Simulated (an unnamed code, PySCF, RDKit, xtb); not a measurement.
# LiBHO−: a search for the lowest isomer, part 2 of 2

Task: start from the formula LiBHO− (charge -1), draw up candidate structures, narrow them down in stages, and characterise the one that lies lowest at 298.15 K.

xtb, the unnamed code and PySCF; isolated molecules.

**13. Frequencies after a tight-binding relaxation (GFN2-xTB)**

start.xyz

```xyz
4
c760
B      0.000000     0.000000    -2.268982
Li     0.000000     0.000000     0.788123
O      0.000000     0.000000    -1.020816
H      0.000000     0.000000     2.501675
```

Launch:

```
xtb start.xyz --gfn 2 --ohess tight --chrg -1
```

The program printed, cut to the lines that bear on the results:

```text
* xtb version 6.7.1
[...]
          :  # basis functions                  13          :
[...]
          :  # electrons                        12          :
[...]
          :  Hamiltonian                  GFN2-xTB          :
[...]
          :  net charge                         -1          :
          :  unpaired electrons                  0          :
[...]
   *** convergence criteria satisfied after 16 iterations ***
[...]
   *** GEOMETRY OPTIMIZATION CONVERGED AFTER 8 ITERATIONS ***
[...]
   *** convergence criteria satisfied after 3 iterations ***
[...]
         ::                     SUMMARY                     ::
         :::::::::::::::::::::::::::::::::::::::::::::::::::::
         :: total energy              -6.277277198293 Eh    ::
         :: gradient norm              0.000010886866 Eh/a0 ::
         :: HOMO-LUMO gap              4.083948360587 eV    ::
         ::.................................................::
         :: SCC energy                -6.325757440189 Eh    ::
         :: -> isotropic ES            0.195349925126 Eh    ::
         :: -> anisotropic ES          0.008450728273 Eh    ::
         :: -> anisotropic XC         -0.002787641806 Eh    ::
         :: -> dispersion             -0.003216657530 Eh    ::
         :: repulsion energy           0.048480241897 Eh    ::
         :: add. restraining           0.000000000000 Eh    ::
         :: total charge              -1.000000000000 e     ::
         :::::::::::::::::::::::::::::::::::::::::::::::::::::
[...]
         6        2.0000           -0.0271866              -0.7398 (HOMO)
         7                          0.1228960               3.3442 (LUMO)
[...]
     #   Z          covCN         q      C6AA      α(0)
     1   5          0.879    -0.050    70.006    17.602
     2   3          1.562     0.267    39.473    19.003
     3   8          1.451    -0.604    25.478     6.802
     4   1          0.811    -0.613   326.699    28.381
[...]
molecular dipole:
                 x           y           z       tot (Debye)
 q only:       -0.000      -0.000      -0.983
   full:       -0.000      -0.000      -0.106       0.268
molecular quadrupole (traceless):
[...]
          | TOTAL ENERGY               -6.277277198296 Eh   |
          | TOTAL ENTHALPY             -6.262085992837 Eh   |
          | TOTAL FREE ENERGY          -6.295874246990 Eh   |
          | GRADIENT NORM               0.000010320749 Eh/α |
[...]
```

**14. Electronic excitations (TD-CAM-B3LYP/def2-SVPD)**

An in-house driver calls PySCF's response routines at TD-CAM-B3LYP/def2-SVPD; it has no typed input.

The program printed:

```text
coarse grid: 3872 points
cycle   1  E = -107.9637869793  dE = -7.793e-02  |g| = 8.506e-01  |ddm| = 1.852e+00
cycle   2  E = -107.6690478944  dE =  2.947e-01  |g| = 1.519e+00  |ddm| = 1.656e+00
cycle   3  E = -108.1286177989  dE = -4.596e-01  |g| = 5.787e-02  |ddm| = 8.323e-01
cycle   4  E = -108.1298543064  dE = -1.237e-03  |g| = 1.665e-02  |ddm| = 1.626e-01
cycle   5  E = -108.1299740640  dE = -1.198e-04  |g| = 3.618e-03  |ddm| = 1.266e-01
cycle   6  E = -108.1299812101  dE = -7.146e-06  |g| = 7.001e-04  |ddm| = 3.551e-02
final grid: 38640 points
cycle   7  E = -108.1481018880  dE = -3.208e-05  |g| = 2.599e-03  |ddm| = 2.705e-02
cycle   8  E = -108.1481013820  dE =  5.060e-07  |g| = 3.152e-03  |ddm| = 5.182e-03
cycle   9  E = -108.1481032182  dE = -1.836e-06  |g| = 5.740e-04  |ddm| = 2.162e-03
cycle  10  E = -108.1481032836  dE = -6.538e-08  |g| = 6.571e-05  |ddm| = 8.820e-04
cycle  11  E = -108.1481032848  dE = -1.224e-09  |g| = 9.920e-06  |ddm| = 3.044e-04
cycle  12  E = -108.1481032849  dE = -5.767e-11  |g| = 2.496e-06  |ddm| = 8.024e-05
converged SCF energy = -108.1481032849

Static polarisability (au): isotropic 63.754, principal 62.677 62.677 65.909

Singlet excitations
state   eV       nm        f      main configurations
  1   4.4299    279.9   0.17377   H->L+1 0.72, H->L+2 0.26
  2   4.4299    279.9   0.17377   H->L+2 0.72, H->L+1 0.26
  3   4.6617    266.0   0.00000   H->L 0.99
  4   4.9344    251.3   0.01399   H-1->L 0.92
  5   5.1435    241.1   0.25833   H->L+3 0.95
  6   5.2628    235.6   0.08133   H-1->L+2 0.96
  7   5.2628    235.6   0.08132   H-1->L+1 0.96
  8   6.0216    205.9   0.22988   H-1->L+6 0.94

Triplet excitations (Tamm-Dancoff, eV): 3.8856 3.9269 3.9269
```

The roots found:

| excited state | energy (eV) | strength |
| --- | --- | --- |
| 1 | 4.430 | 0.1738 |
| 2 | 4.430 | 0.1738 |
| 3 | 4.662 | 0.0000 |
| 4 | 4.934 | 0.0140 |
| 5 | 5.144 | 0.2583 |
| 6 | 5.263 | 0.0813 |
| 7 | 5.263 | 0.0813 |
| 8 | 6.022 | 0.2299 |

**15. NMR shieldings (GIAO PBE0/pcSseg-1)**

An in-house driver calls PySCF's response routines at GIAO PBE0/pcSseg-1; it has no typed input.

The program printed:

```text
coarse grid: 3872 points
cycle   1  E = -107.9389077954  dE = -1.236e-02  |g| = 8.539e-01  |ddm| = 1.413e+00
cycle   2  E = -107.3779583857  dE =  5.609e-01  |g| = 1.843e+00  |ddm| = 1.379e+00
cycle   3  E = -108.0920040828  dE = -7.140e-01  |g| = 1.250e-01  |ddm| = 9.328e-01
cycle   4  E = -108.0967831670  dE = -4.779e-03  |g| = 3.409e-02  |ddm| = 1.864e-01
cycle   5  E = -108.0971702685  dE = -3.871e-04  |g| = 4.171e-03  |ddm| = 4.843e-02
cycle   6  E = -108.0971757655  dE = -5.497e-06  |g| = 4.905e-04  |ddm| = 5.944e-03
final grid: 38640 points
cycle   7  E = -108.1135666097  dE = -4.494e-05  |g| = 6.078e-03  |ddm| = 1.376e-02
cycle   8  E = -108.1135468015  dE =  1.981e-05  |g| = 1.205e-02  |ddm| = 9.185e-03
cycle   9  E = -108.1135741415  dE = -2.734e-05  |g| = 3.355e-04  |ddm| = 5.464e-03
cycle  10  E = -108.1135741723  dE = -3.078e-08  |g| = 1.473e-04  |ddm| = 6.894e-04
cycle  11  E = -108.1135741797  dE = -7.482e-09  |g| = 1.921e-05  |ddm| = 2.115e-04
cycle  12  E = -108.1135741798  dE = -6.378e-11  |g| = 2.629e-06  |ddm| = 1.403e-05
converged SCF energy = -108.1135741798

GIAO shielding tensors (ppm)
atom      isotropic    diamagn.    paramagn.     s11        s22        s33       span
  0 B       70.453     207.234    -136.780     -2.386     -2.386    216.132    218.518
  1 Li      90.841     102.628     -11.786     81.916     81.916    108.691     26.774
  2 O       45.400     397.908    -352.508   -139.397   -139.397    414.993    554.390
  3 H       26.590      26.980      -0.390     25.416     25.416     28.939      3.523
```

Isotropic shieldings (absolute, not shifts):

| atoms | shielding (ppm) |
| --- | --- |
| B1 | 70.5 |
| Li2 | 90.8 |
| O3 | 45.4 |
| H4 | 26.59 |

**16. One electron fewer at the same geometry (PBE0/def2-TZVPD)**

input.yaml

```yaml
crystal:
  periodic: [false, false, false]
  atoms:
    - {symbol: B, position_ang: [0.000000, 0.000000, -2.268982]}
    - {symbol: Li, position_ang: [0.000000, 0.000000, 0.788123]}
    - {symbol: O, position_ang: [0.000000, 0.000000, -1.020816]}
    - {symbol: H, position_ang: [0.000000, 0.000000, 2.501675]}
basis:
  gaussian:
    orbitals: def2-TZVPD
magnetization:
  spin_polarized: true
  initial_magnetization: 1
hamiltonian:
  xc: pbe0
```

Launch:

```
dft run input.yaml --threads 1 --pin off --max-ram 2610MiB --events-out events.jsonl --progress --plain --runs-dir runs
```

The program printed:

```text
Warning: RAYON_NUM_THREADS=1 ignored (pool sized by the plan → 1); use --threads N
Functional definition: PBE0
  name "PBE0"
  parameter a = 0.25
  parameter kappa = 0.804
  parameter beta = 0.06672455060314922
  exchange = (1 - a)*pbe_x(kappa = kappa, mu = beta*pi^2/3) + a*exact_x
  correlation = pbe_c(beta = beta)
565 factors; their error is unknown
mean field evaluation 1: about -2933.1540 eV, gradient 4.3e1 eV
mean field evaluation 2: about -2892.6731 eV, gradient 1.0e2 eV
mean field evaluation 4: about -2937.5268 eV, gradient 1.5e1 eV
mean field evaluation 8: about -2939.9867 eV, gradient 1.4e0 eV
mean field evaluation 16: about -2940.0171 eV, gradient 3.3e-3 eV
mean field evaluation 32: about -2939.9752 eV, gradient 9.9e-1 eV
mean field -2940.01711058 eV, -108.0436359988 hartree, gradient 4.2e-5 eV, S^2 0.766693; 2 other end points of the search recorded, 0 dependent functions left out
reference -2940.01715886 eV, -108.0436377731 hartree; 9, 8 occupied and 94, 95 virtual orbitals, 565 factors
Total energy: -2940.01715886 eV, -108.0436377731 hartree
```

It took 5.4 s on 1 thread of Arm Neoverse V1, shared host.

Difference from the parent: 3.34 eV.

**17. The triplet at the same geometry (PBE0/def2-TZVPD)**

input.yaml, as its differences from that of step 16:

```diff
@@ -8,8 +8,5 @@
 basis:
-  gaussian:
-    orbitals: def2-TZVPD
-magnetization:
-  spin_polarized: true
-  initial_magnetization: 1
-hamiltonian:
-  xc: pbe0
+  gaussian: {orbitals: def2-TZVPD}
+hamiltonian: {xc: {name: PBE0}}
+magnetization: {spin_polarized: true, initial_magnetization: 2}
+total_charge: -1
```

Launch:

```
dft run input.yaml --threads 1 --pin off --max-ram 2610MiB --events-out events.jsonl --progress --plain --runs-dir runs
```

The program printed, cut to the lines that bear on the results:

```text
Warning: RAYON_NUM_THREADS=1 ignored (pool sized by the plan → 1); use --threads N
Functional definition: PBE0
  name "PBE0"
[...]
565 factors; their error is unknown
[...]
mean field -2939.50970408 eV, -108.0249891536 hartree, gradient 1.2e-6 eV, S^2 2.000085; 6 other end points of the search recorded, 0 dependent functions left out
reference -2939.50973586 eV, -108.0249903216 hartree; 10, 8 occupied and 93, 95 virtual orbitals, 565 factors
Total energy: -2939.50973586 eV, -108.0249903216 hartree
```

Run time: 18 s. Hardware: 1 thread of Arm Neoverse V1, shared host.

It lies 3.85 eV above the singlet.

**18. Stability of the closed-shell solution (PBE0/def2-SVP)**

run.py

```python
# BHLiO
from pyscf import gto, dft

mol = gto.Mole()
mol.atom = [
    ('B', (0.000000, 0.000000, -2.268982)),
    ('Li', (0.000000, 0.000000, 0.788123)),
    ('O', (0.000000, 0.000000, -1.020816)),
    ('H', (0.000000, 0.000000, 2.501675)),
]
mol.verbose = 3
mol.max_memory = 1860
mol.charge = -1
mol.basis = 'def2-svp'
mol.spin = 0
mol.build()

myscf = dft.RKS(mol, xc='pbe0')
myscf = myscf.density_fit(auxbasis='def2-universal-jkfit')
myscf.max_cycle = 100
myscf.grids.level = 3
myscf.kernel()
if not myscf.converged:
    myscf = myscf.newton().run(myscf.mo_coeff, myscf.mo_occ)

e_final = myscf.e_tot
print(f'total energy: {e_final:.8f} hartree')
mo_i, mo_e, stable_i, stable_e = myscf.stability(internal=True, external=True, return_status=True)
print('stable: internal', stable_i, 'external', stable_e)
```

Launch:

```
OMP_NUM_THREADS=1 python run.py
```

The program printed:

```text
converged SCF energy = -108.038786499847
total energy: -108.03878650 hartree
<class 'pyscf.df.df_jk.DFRKS'> wavefunction is stable in the internal stability analysis
<class 'pyscf.df.df_jk.DFRKS'> wavefunction is stable in the real -> complex stability analysis
<class 'pyscf.df.df_jk.DFRKS'> wavefunction is stable in the RHF/RKS -> UHF/UKS stability analysis
stable: internal True external True
```

**19. What came out**

What follows sums up all 2 parts.

| quantity | value |
| --- | --- |
| lowest structure found | [LiH][O][B] ‡, singlet, C∞v |
| next finalist | [LiH][B][O] ‡, singlet, 3.7 kcal/mol higher in G |
| share at equilibrium, among the finalists | 99.8 % |
| funnel | 20 starts, 6 minima at GFN2-xTB, 6 screening runs, 3 relaxed, 2 ranked |
| harmonic wavenumbers, lowest and highest (r2SCAN-D4/def2-SVPD) | 87 and 1709 cm⁻¹ |
| rotational constants, same geometry | 0.3251 cm⁻¹ |
| HOMO energy (PBE0/def2-TZVPD) | -1.49 eV |
| LUMO energy (PBE0/def2-TZVPD) | 3.30 eV |
| HOMO–LUMO gap (to an unbound level, set by the basis) (PBE0/def2-TZVPD) | 4.79 eV |
| lowest excitation (TD-CAM-B3LYP/def2-SVPD) | 4.43 eV (f = 0.174) |
| lowest triplet excitation, same level, Tamm-Dancoff | 3.89 eV |
| vertical detachment energy | 3.34 eV |
| vertical triplet less singlet | +3.85 eV |

**Reading.** The lowest structure found is `[LiH][O][B]` ‡. It came from a random start; the drawn patterns missed it. One minimum inside the window was never screened. In an anion, excitations above the detachment energy lie in the continuum and hang on the basis, so they needn't be bound states. Lowest found is not proven lowest: the search is finite, and each finalist counts with one conformer.

‡ marks the bonded skeleton alone, with all bonds drawn single: no Lewis structure was assigned that passes a check against the bond lengths.
